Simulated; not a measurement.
**Molecular dynamics, step by step**

C₂H₄ClF, closed shell, CAM-B3LYP-D4/6-31G. Settings (timestep in fs, temperature in K; T counts 18 degrees of freedom):

```yaml
hamiltonian: {xc: {name: CAM-B3LYP}, dispersion: d4}
md: {n_steps: 60, timestep: 1.0, temperature: 200, ensemble: nvt_nose_hoover, seed: 197, initial_velocities: maxwell_boltzmann}
```

Start, the saddle point found with PBE0-D4 in triple zeta (not stationary at another level):

```xyz
8
angstrom
F -1.3808 -0.9864 0.4772
C -0.2215 0.1284 -0.6200
H -0.2734 -0.6151 -1.4036
Cl -1.1748 1.4947 -0.9118
C 0.7514 0.1071 0.3858
H 1.5809 -0.5757 0.2386
H 0.9473 1.0239 0.9270
H -0.2292 -0.5769 0.9067
```

| step | time (fs) | potential energy less the start (meV) | kinetic energy (meV) | T (K) |
| --- | --- | --- | --- | --- |
| 0 | 0.00 | 0.0 | 155.1 | 200 |
| 4 | 4.00 | 10.2 | 145.0 | 187 |
| 8 | 8.00 | 39.1 | 117.2 | 151 |
| 12 | 12.00 | 1.1 | 155.6 | 201 |
| 16 | 16.00 | -244.5 | 398.8 | 514 |
| 20 | 20.00 | -731.4 | 880.7 | 1136 |
| 24 | 24.00 | -1210.2 | 1341.7 | 1730 |
| 28 | 28.00 | -2073.4 | 2115.1 | 2727 |
| 32 | 32.00 | -2485.2 | 2314.8 | 2985 |
| 36 | 36.00 | -1015.5 | 702.1 | 905 |
| 40 | 40.00 | -1953.0 | 1486.5 | 1917 |
| 44 | 44.00 | -2062.0 | 1397.0 | 1801 |
| 48 | 48.00 | -1820.9 | 1006.4 | 1298 |
| 52 | 52.00 | -1546.0 | 644.9 | 832 |
| 56 | 56.00 | -1394.3 | 448.6 | 578 |
| 60 | 60.00 | -1564.3 | 578.3 | 746 |

Step 8, positions (Å) and forces (eV/Å):

```
atom       x       y       z      Fx      Fy      Fz
  F1  -1.408  -1.002   0.491   0.752   0.301  -0.155
  C2  -0.159   0.100  -0.669  -1.571  -0.494   0.132
  H3  -0.308  -0.710  -1.384   0.389   0.483   0.012
 Cl4  -1.179   1.506  -0.905  -0.306   0.415  -0.493
  C5   0.745   0.133   0.379   0.066  -1.356   0.626
  H6   1.570  -0.544   0.286   0.646  -0.264   0.017
  H7   0.918   1.024   0.940   0.074   0.623   0.090
  H8  -0.164  -0.584   0.977  -0.051   0.293  -0.229
```

Step 16, positions (Å) and forces (eV/Å):

```
atom       x       y       z      Fx      Fy      Fz
  F1  -1.413  -1.007   0.495   0.946   1.014  -1.992
  C2  -0.165   0.052  -0.695  -2.366  -0.882   1.292
  H3  -0.172  -0.688  -1.501  -0.041   0.535   0.157
 Cl4  -1.189   1.525  -0.906   0.392  -0.643  -0.438
  C5   0.759   0.106   0.412   0.033  -0.035   0.447
  H6   1.674  -0.475   0.355   0.037  -0.034  -0.271
  H7   0.895   1.090   0.850   0.193   0.098  -0.145
  H8  -0.021  -0.441   1.021   0.806  -0.053   0.951
```

Step 52, positions (Å) and forces (eV/Å):

| atom | x | y | z | Fx | Fy | Fz |
| --- | --- | --- | --- | --- | --- | --- |
| F1 | -1.531 | -1.006 | 0.273 | 3.669 | 2.568 | -1.846 |
| C2 | -0.298 | 0.008 | -0.419 | -0.424 | -1.900 | 1.297 |
| H3 | 0.039 | -0.368 | -1.386 | -0.778 | -0.926 | 0.274 |
| Cl4 | -1.202 | 1.505 | -0.909 | -0.032 | 0.180 | 0.623 |
| C5 | 0.982 | 0.143 | 0.495 | -1.743 | 0.683 | -0.837 |
| H6 | 1.800 | -0.493 | 0.197 | -0.137 | -0.862 | -0.283 |
| H7 | 1.405 | 1.139 | 0.409 | -0.284 | 0.519 | -0.101 |
| H8 | 0.735 | -0.009 | 1.520 | -0.271 | -0.260 | 0.872 |

Last step (60):

```xyz
8
angstrom
F -1.5096 -0.9687 0.2541
C -0.3404 -0.0287 -0.5084
H -0.2351 -0.6449 -1.4358
Cl -1.2014 1.4927 -0.8871
C 1.0212 0.1795 0.5387
H 1.7485 -0.6160 0.3483
H 1.4504 1.1752 0.4325
H 0.6254 0.0857 1.5064
```

Hardware: 2 CPU threads of an Arm Neoverse V1, shared host. Wall time about 73 s.
